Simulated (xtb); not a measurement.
C2H4Cl, charge +1, triplet, at a GFN2-xTB geometry of the parent state (a state made from the parent by changing its charge; the spin is typed, not shown lowest); GFN0-xTB run with xtb.

Here is a job for xtb.
```
$ xtb mol.xyz --gfn 0 --chrg 1 --uhf 2 --json

# file mol.xyz
7

C      0.04677316     0.70471225    -0.20454313
C      1.51515190     0.66822849    -0.06284299
Cl    -0.86044375    -0.68577280     0.14716918
H     -0.45045613     1.44149208    -0.80844228
H      1.90236896     1.68339302     0.00115825
H      1.80467594     0.11434297     0.82910532
H      1.99940461     0.18126514    -0.91938050
```

What the program printed (banner, timings and long lists left out):

```
   ID    Z sym.   atoms
    1    6 C      1, 2
    2   17 Cl     3
    3    1 H      4-7

           -------------------------------------------------
          |                Calculation Setup                |
           -------------------------------------------------

           -------------------------------------------------
          |                 G F N 0 - x T B                 |
           -------------------------------------------------

          ...................................................
          :                      SETUP                      :
          :.................................................:
          :  # basis functions                  26          :
          :  # atomic orbitals                  25          :
          :  # shells                           15          :
          :  # electrons                        18          :
          :  electronic temp.          300.0000000     K    :
          :  accuracy                    1.0000000          :
          :  -> integral cutoff          0.2500000E+02      :
          :  -> integral neglect         0.1000000E-07      :
          ...................................................

         :::::::::::::::::::::::::::::::::::::::::::::::::::::
         ::                     SUMMARY                     ::
         :::::::::::::::::::::::::::::::::::::::::::::::::::::
         :: total energy              -8.843673689537 Eh    ::
         :: gradient norm              0.053489595910 Eh/a0 ::
         :: HOMO-LUMO gap              3.738228170188 eV    ::
         ::.................................................::
         :: H0 energy                -10.348682803736 Eh    ::
         :: repulsion energy           0.103640881668 Eh    ::
         :: electrostat energy         1.402316422692 Eh    ::
         :: -> Gsolv                   0.000000000000 Eh    ::
         ::    -> Gsasa                0.000000000000 Eh    ::
         ::    -> Gshift               0.000000000000 Eh    ::
         :: dispersion energy         -0.000948190161 Eh    ::
         :: short-range corr.          0.000000000000 Eh    ::
         :: add. restraining           0.000000000000 Eh    ::
         :: total charge               1.000000000000 e     ::
         :::::::::::::::::::::::::::::::::::::::::::::::::::::

           -------------------------------------------------
          |                Property Printout                |
           -------------------------------------------------

    * Orbital Energies and Occupations

         #    Occupation            Energy/Eh            Energy/eV
      -------------------------------------------------------------
         1        2.0000           -0.9702187             -26.4010
         2        2.0000           -0.6324561             -17.2100
         3        2.0000           -0.6032665             -16.4157
         4        2.0000           -0.5512597             -15.0005
         5        2.0000           -0.5354537             -14.5704
         6        2.0000           -0.5195494             -14.1377
         7        2.0000           -0.4992361             -13.5849
         8        2.0000           -0.4704482             -12.8015
         9        1.0000           -0.4421647             -12.0319
        10        1.0000           -0.3427411              -9.3265 (HOMO)
        11                         -0.2053637              -5.5882 (LUMO)
        12                         -0.1522728              -4.1436
        13                         -0.1094940              -2.9795
        14                         -0.0918116              -2.4983
        15                         -0.0857734              -2.3340
        16                         -0.0675591              -1.8384
        17                         -0.0653676              -1.7787
        18                         -0.0626434              -1.7046
        19                         -0.0402676              -1.0957
        20                          0.1135618               3.0902
        21                          0.1820310               4.9533
       ...                                ...                  ...
        25                          0.4128191              11.2334
      -------------------------------------------------------------
                  HL-Gap            0.1373774 Eh            3.7382 eV
             Fermi-level            0.0000000 Eh            0.0000 eV

     #   Z          covCN         q      C6AA      α(0)
     1   6 C        2.796     0.159    25.921     8.314
     2   6 C        3.775    -0.415    33.141     8.302
     3  17 Cl       0.916     0.087    94.726    14.878
     4   1 H        0.926     0.239     0.921     1.501
     5   1 H        0.925     0.304     0.697     1.305
     6   1 H        0.925     0.317     0.659     1.270
     7   1 H        0.924     0.308     0.686     1.295

 Mol. C6AA /au·bohr⁶  :        575.892364
 Mol. C8AA /au·bohr⁸  :      17705.241579
 Mol. α(0) /au        :         36.863631

Wiberg/Mayer (AO) data.
largest (>0.10) Wiberg bond orders for each atom

 ---------------------------------------------------------------------------
     #   Z sym  total        # sym  WBO       # sym  WBO       # sym  WBO
 ---------------------------------------------------------------------------
     1   6 C    3.366 --     3 Cl   1.399     2 C    0.992     4 H    0.932
     2   6 C    3.966 --     1 C    0.992     6 H    0.970     5 H    0.969
                             7 H    0.947
     3  17 Cl   1.575 --     1 C    1.399
     4   1 H    0.988 --     1 C    0.932
     5   1 H    0.988 --     2 C    0.969
     6   1 H    0.989 --     2 C    0.970
     7   1 H    0.990 --     2 C    0.947
 ---------------------------------------------------------------------------

Topologies differ in total number of bonds
Writing topology from bond orders to xtbtopo.mol

 dipole moment from electron density (au)
     X       Y       Z
  -1.0475  -0.8301   0.0662  total (Debye):    3.401

           -------------------------------------------------
          | TOTAL ENERGY               -8.843673689537 Eh   |
          | GRADIENT NORM               0.053489595910 Eh/α |
          | HOMO-LUMO GAP               3.738228170188 eV   |
           -------------------------------------------------

normal termination of xtb
```
